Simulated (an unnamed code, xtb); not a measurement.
# Relative energy of two isomers of C2HF2−

Structure X is `F/[C-]=C\F`, a singlet and structure Y is `F/[C-]=C/F`, a singlet. Both are isolated ions in the gas phase, relaxed with r2SCAN-D4/def2-SVPD.

Quicker runs give these differences E(Y) − E(X): GFN2-xTB +0.92 kcal/mol; HF/STO-3G −3.92 kcal/mol (at GFN2-xTB geometries); r2SCAN-D4/def2-SVPD//GFN2-xTB −1.10 kcal/mol.

**Question.** Estimate which is lower in electronic energy at CCSD(T)/def2-SVPD + ΔMP2/def2-TZVPPD, and by roughly how much.

**Answer.** Too close to call at this level: CCSD(T)/def2-SVPD + ΔMP2/def2-TZVPPD gives E(Y) − E(X) = +0.95 kcal/mol.

How the difference moves with the method:

```json
{"level": "GFN2-xTB", "geometry": "GFN2-xTB", "E(Y) − E(X) (kcal/mol)": "+0.92", "departure from the last row (kcal/mol)": "−0.03", "job, with rough time for the two": "optimisation"}
{"level": "HF/STO-3G", "geometry": "GFN2-xTB", "E(Y) − E(X) (kcal/mol)": "−3.92", "departure from the last row (kcal/mol)": "−4.88", "job, with rough time for the two": "single point, 0.37 s"}
{"level": "r2SCAN-D4/def2-SVPD//GFN2-xTB", "geometry": "GFN2-xTB", "E(Y) − E(X) (kcal/mol)": "−1.10", "departure from the last row (kcal/mol)": "−2.05", "job, with rough time for the two": "single point, 6.2 s"}
{"level": "r2SCAN-D4/def2-SVPD", "geometry": "r2SCAN-D4/def2-SVPD", "E(Y) − E(X) (kcal/mol)": "+1.28", "departure from the last row (kcal/mol)": "+0.33", "job, with rough time for the two": "optimisation, 43 s"}
{"level": "HF/def2-SVPD", "geometry": "r2SCAN-D4/def2-SVPD", "E(Y) − E(X) (kcal/mol)": "+0.03", "departure from the last row (kcal/mol)": "−0.92", "job, with rough time for the two": "part of the CCSD(T) run"}
{"level": "MP2/def2-SVPD", "geometry": "r2SCAN-D4/def2-SVPD", "E(Y) − E(X) (kcal/mol)": "+0.80", "departure from the last row (kcal/mol)": "−0.15", "job, with rough time for the two": "part of the CCSD(T) run"}
{"level": "CCSD(T)/def2-SVPD", "geometry": "r2SCAN-D4/def2-SVPD", "E(Y) − E(X) (kcal/mol)": "+0.68", "departure from the last row (kcal/mol)": "−0.27", "job, with rough time for the two": "single point"}
{"level": "CCSD(T)/def2-SVPD + ΔMP2/def2-TZVPPD", "geometry": "r2SCAN-D4/def2-SVPD", "E(Y) − E(X) (kcal/mol)": "+0.95", "departure from the last row (kcal/mol)": "", "job, with rough time for the two": "single point, 42 s"}
```

As drawn, both hold the same kinds of bond in the same numbers.

The largest departure from CCSD(T)/def2-SVPD + ΔMP2/def2-TZVPPD is that of HF/STO-3G, 4.88 kcal/mol. The last row adds to CCSD(T) the change of the MP2 difference between the two basis sets, here +0.27 kcal/mol.

With harmonic frequencies from r2SCAN-D4/def2-SVPD (ideal gas, rigid rotor, one conformer each, 298.15 K, 1 atm): the zero-point term adds −0.25 kcal/mol; ΔH is +0.74 and ΔG +0.85 kcal/mol.

The correlated steps freeze 4 core orbitals. Programs: unnamed code, xtb 6.7.1; the last row on 1 thread of Arm Neoverse N1 on a shared host.
